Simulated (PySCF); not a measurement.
# CCl2F (dichlorofluoromethyl radical): levels of theory compared

Aim: a comparison of 4 runs (U-wB97X-V/STO-3G, UB2PLYP/STO-3G, UM06-2X/STO-3G, NEVPT2(3,3)/STO-3G) of CCl2F (dichlorofluoromethyl radical). 

Program for the calculation: PySCF 2.14.0.

1 further run of the same task is left out (it didn't finish).

## 1. The molecule

The species is CCl2F (4 atoms), meant as a doublet with charge 0. SMILES: `F[C](Cl)Cl`. The C2–Cl3 distance was set to 3.758 Å, away from the relaxed value. At this shape a bond of the SMILES string is far longer than usual.

Bond lengths: F1–C2 1.320 Å, C2–Cl4 1.708 Å. Angles: F1–C2–Cl4 113.5°.

## 2. The energy at U-wB97X-V/STO-3G (run 1)

job.py

```python
from pyscf import gto, dft

system = gto.M(
    atom='''
F        2.281845       1.658540       0.809284
C        1.038745       1.844640       0.404784
Cl      -0.933800      -1.339900       0.108000
Cl       0.896545       2.987540      -0.856616
''',
    max_memory=1860,
    basis='sto-3g',
    charge=0,
    verbose=4,
    spin=1,
)

myscf = dft.UKS(system)
myscf.xc = 'wb97x-v'
myscf.grids.level = 5
myscf.nlcgrids.level = 1
myscf.conv_tol = 1e-10
myscf.kernel()
if not myscf.converged:
    myscf = myscf.newton().run(myscf.mo_coeff, myscf.mo_occ)

etot = myscf.e_tot
print('Final energy', etot)
```

Started as:

```bash
$ OMP_NUM_THREADS=1 python job.py
```

Standard output:

```text
PySCF version 2.14.0

[INPUT] num. atoms = 4
[INPUT] num. electrons = 49
[INPUT] charge = 0
[INPUT] spin (= nelec alpha-beta = 2S) = 1
[INPUT] symmetry False subgroup None
[INPUT] Mole.unit = angstrom
[INPUT] Symbol           X                Y                Z      unit          X                Y                Z       unit  Magmom
[INPUT]  1 F      2.281845000000   1.658540000000   0.809284000000 AA    4.312062108708   3.134186366636   1.529325116993 Bohr   0.0
[INPUT]  2 C      1.038745000000   1.844640000000   0.404784000000 AA    1.962943563261   3.485864398418   0.764930899606 Bohr   0.0
[INPUT]  3 Cl    -0.933800000000  -1.339900000000   0.108000000000 AA   -1.764626255119  -2.532044034305   0.204090421453 Bohr   0.0
[INPUT]  4 Cl     0.896545000000   2.987540000000  -0.856616000000 AA    1.694224508348   5.645632386183  -1.618769633920 Bohr   0.0

nuclear repulsion = 149.527324872066
number of shells = 16
number of NR pGTOs = 84
number of NR cGTOs = 28
basis = sto-3g
ecp = {}

[... 55 lines left out ...]
[... the frontier-level lines of each cycle are left out ...]
[... 3 lines left out ...]
[... 71 lines left out ...]
converged SCF energy = -1046.11186902137  <S^2> = 0.75281001  2S+1 = 2.002808
Final energy -1046.1118690213664
```

Wall time 1.7 min (1 thread of Arm Neoverse V1, shared host); peak memory 0.24 GiB.

## 3. A single-point energy at UB2PLYP/STO-3G (run 2)

calc.py

```python
from pyscf import gto, dft, mp

mol = gto.M(
    atom='''
F    2.281845   1.658540   0.809284
C    1.038745   1.844640   0.404784
Cl  -0.933800  -1.339900   0.108000
Cl   0.896545   2.987540  -0.856616
''',
    basis='sto-3g',
    max_memory=1860,
    verbose=3,
    spin=1,
)

mf = dft.UKS(mol, xc='0.53*HF + 0.47*B88, 0.73*LYP')
mf.grids.level = 5
mf.conv_tol = 1e-10
mf.kernel()
if not mf.converged:
    mf = mf.newton().run(mf.mo_coeff, mf.mo_occ)

pt = mp.MP2(mf, frozen=12).run()
e_tot = mf.e_tot + 0.27 * pt.e_corr
print('PT2 part  %.8f' % (0.27 * pt.e_corr))
print('Final energy', e_tot)
```

Started as:

```bash
$ OMP_NUM_THREADS=1 python calc.py
```

Standard output:

```text
WARN: HOMO 0.000879196815678225 >= LUMO 0.00147808718269148

SCF not converged.
SCF energy = -1045.71321120935 after 50 cycles  <S^2> = 0.75012886  2S+1 = 2.0001289
converged SCF energy = -1045.71321120935  <S^2> = 0.75012876  2S+1 = 2.0001288
E(UMP2) = -1045.83664397226  E_corr = -0.123432762902873
E(SCS-UMP2) = -1045.83759911064  E_corr = -0.124387901285268
PT2 part  -0.03332685
Final energy -1045.7465380553374
```

Wall time 28 s (1 thread of Arm Neoverse V1, shared host); peak memory 0.39 GiB.

Run 3 isn't shown in full; the table further down has it.

## 4. The energy at NEVPT2(3,3)/STO-3G (run 4)

run.py

```python
import numpy
from pyscf import gto, scf, mp, mcscf, mrpt

mol = gto.M(
    atom='''
F      2.281845     1.658540     0.809284
C      1.038745     1.844640     0.404784
Cl    -0.933800    -1.339900     0.108000
Cl     0.896545     2.987540    -0.856616
''',
    spin=1,
    verbose=4,
    basis='sto-3g',
    max_memory=1860,
)

mf = mol.ROHF()
mf.conv_tol = 1e-10
mf.kernel()
if not mf.converged:
    mf = mf.newton().run(mf.mo_coeff, mf.mo_occ)

pt = mp.MP2(scf.addons.convert_to_uhf(mf)).run()
noons, natorbs = mcscf.addons.make_natural_orbitals(pt)
print('natural occupations', numpy.round(noons[:40], 4))
cas = mcscf.CASSCF(mf, 3, 3)
cas.fix_spin_(ss=0.75)
cas.natorb = True
cas.kernel(natorbs)
e_pt2 = mrpt.NEVPT(cas).kernel()
e_tot = cas.e_tot + e_pt2
print('Final energy', e_tot)
```

Started as:

```bash
$ OMP_NUM_THREADS=1 python run.py
```

Standard output:

```text
PySCF version 2.14.0

[INPUT] num. atoms = 4
[INPUT] num. electrons = 49
[INPUT] charge = 0
[INPUT] spin (= nelec alpha-beta = 2S) = 1
[INPUT] symmetry False subgroup None
[INPUT] Mole.unit = angstrom
[INPUT] Symbol           X                Y                Z      unit          X                Y                Z       unit  Magmom
[INPUT]  1 F      2.281845000000   1.658540000000   0.809284000000 AA    4.312062108708   3.134186366636   1.529325116993 Bohr   0.0
[INPUT]  2 C      1.038745000000   1.844640000000   0.404784000000 AA    1.962943563261   3.485864398418   0.764930899606 Bohr   0.0
[INPUT]  3 Cl    -0.933800000000  -1.339900000000   0.108000000000 AA   -1.764626255119  -2.532044034305   0.204090421453 Bohr   0.0
[INPUT]  4 Cl     0.896545000000   2.987540000000  -0.856616000000 AA    1.694224508348   5.645632386183  -1.618769633920 Bohr   0.0

nuclear repulsion = 149.527324872066
number of shells = 16
number of NR pGTOs = 84
number of NR cGTOs = 28
basis = sto-3g
ecp = {}

[... 20 lines left out ...]
WARN: HOMO -0.087738798134198 >= LUMO -0.0876242473084893
[... 5 lines left out ...]
WARN: HOMO -0.000363202435062493 >= LUMO -0.21801901796442
[... 37 lines left out ...]
converged SCF energy = -1044.45077487176
[... 33 lines left out ...]
sorting_mo_energy = False
[... 46 lines left out ...]
1-step CASSCF converged in  16 macro (289 JK  57 micro) steps
[... 2 lines left out ...]
Natural orbital (expansion on meta-Lowdin AOs) in CAS space
[... 11 lines left out ...]
CASSCF energy = -1044.47022875784
[... 2 lines left out ...]
******** <class 'pyscf.mrpt.nevpt2.NEVPT'> ********
NEVPT2 (2e+1e, 3o), ncore = 23, nvir = 2
root = 0
Natural occ [1.97704491 1.00000001 0.02295508]
Natural orbital (expansion on meta-Lowdin AOs) in CAS space
               #1        #2        #3
0 F 1s           0.00141   0.00000   0.00457
0 F 2s           0.07667  -0.00005  -0.25133
0 F 2px         -0.72264   0.00034   0.51171
[... 24 lines of this table left out ...]
3 Cl 3pz        -0.03252   0.00054  -0.06658
<CAS-nat-orb|mo-hf>  24     16       0.55355947
<CAS-nat-orb|mo-hf>  24     19       0.61517406
<CAS-nat-orb|mo-hf>  24     24      -0.42138340
<CAS-nat-orb|mo-hf>  25     25       0.99996510
<CAS-nat-orb|mo-hf>  26     28       0.95601827
Sr    (-1)',   E = -0.00000000087450
Si    (+1)',   E = -0.00000145696280
Sijrs (0)  ,   E = -0.03482673963756
Sijr  (+1) ,   E = -0.00400610047549
Srsi  (-1) ,   E = -0.00014503557962
Srs   (-2) ,   E = -0.00006549371759
Sij   (+2) ,   E = -0.00166856659628
Sir   (0)' ,   E = -0.02210776393961
Nevpt2 Energy = -0.062821157783460
Final energy -1044.5330499156246
```

It took 2.1 s on 1 thread of Arm Neoverse V1, shared host; peak memory 0.12 GiB.

## 5. The series

```
run               level  nlc grid  frozen core orbitals   energy (Eh)  dipole moment (D) of the reference  HOMO energy (eV)  LUMO energy (eV)  wall time
  1    U-wB97X-V/STO-3G         1                     –  -1046.111869                                1.64             -7.29             -1.67    1.7 min
  2      UB2PLYP/STO-3G         –                    12  -1045.746538                                1.41             -6.38             -1.98       28 s
  3      UM06-2X/STO-3G         –                     –  -1046.266527                                1.49             -6.14             -2.87       42 s
  4  NEVPT2(3,3)/STO-3G         –                     –  -1044.533050                                1.20                 –                 –      2.1 s
```

## 6. Outcome

| quantity | value |
| --- | --- |
| run 4: total energy | -1044.53305 Eh |
| run 4: dipole moment (Hartree–Fock density) | 1.20 D |

**Reading.** Over runs 1, 2, 3 the dipole moment (its size) runs from 1.41 D (UB2PLYP/STO-3G) to 1.64 D (U-wB97X-V/STO-3G). A double hybrid's value is that of its SCF part. Totals of different functionals can't be ranked against each other. In runs 1, 2, 3, 4 the basis is minimal, so the values are rough. All runs together took 2.9 min, the longest 1.7 min.
